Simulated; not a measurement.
Program: an electronic-structure code.

Input file:

```yaml
crystal:
  periodic: [false, false, false]
  atoms:
    - { symbol: Al, position_ang: [-0.000675, -0.001352, -0.228441] }
    - { symbol: Cl, position_ang: [-0.004013, -0.004487, 1.901247] }
    - { symbol: H, position_ang: [1.400603, 0.001423, -0.942087] }
    - { symbol: H, position_ang: [-1.399949, 0.001427, -0.946005] }
    - { symbol: H, position_ang: [0.004034, 0.00299, 5.285285] }
magnetization:
  spin_polarized: true
  initial_magnetization: 1
basis:
  gaussian: { orbitals: def2-SVPD }
hamiltonian:
  xc: b3lyp
neb:
  order_check: false
  images: 7
  f_tol: 0.05
  max_iterations: 8
  max_displacement: 0.5
  optimiser: fire
  final_atoms:
    - { symbol: H, position_ang: [-5.439e-05, -0.00098294, 4.98026951] }
    - { symbol: H, position_ang: [-1.37503107, 0.00023546, -1.47444987] }
    - { symbol: H, position_ang: [1.37513193, 0.00023559, -1.47439691] }
    - { symbol: Cl, position_ang: [-8.148e-05, 0.00036573, 3.68702166] }
    - { symbol: Al, position_ang: [3.502e-05, 0.00014716, -0.64844539] }
  initial_path: idpp
```

Run as:

```bash
$ dft run input.yaml --threads 2 --pin off --max-ram 3072MiB --backend cpu --events-out ev --progress --plain --runs-dir out
```

Q: Does this input run?

A: The input was rejected before any iteration.

```
Error: 4 input errors — fix all and re-run
  1. invalid value for `neb.final_atoms`: atom 0 is H but atom 0 of crystal.atoms is Al — the final endpoint must list the same atoms in the same order
  2. invalid value for `neb.final_atoms`: atom 1 is H but atom 1 of crystal.atoms is Cl — the final endpoint must list the same atoms in the same order
  3. invalid value for `neb.final_atoms`: atom 3 is Cl but atom 3 of crystal.atoms is H — the final endpoint must list the same atoms in the same order
  4. invalid value for `neb.final_atoms`: atom 4 is Al but atom 4 of crystal.atoms is H — the final endpoint must list the same atoms in the same order
```

The B3LYP/def2-SVPD path search behind this (5 atoms in its input) lasted 0.03 s of wall time on 2 threads of Arm Neoverse V1. The host was shared, and the program was a development build.
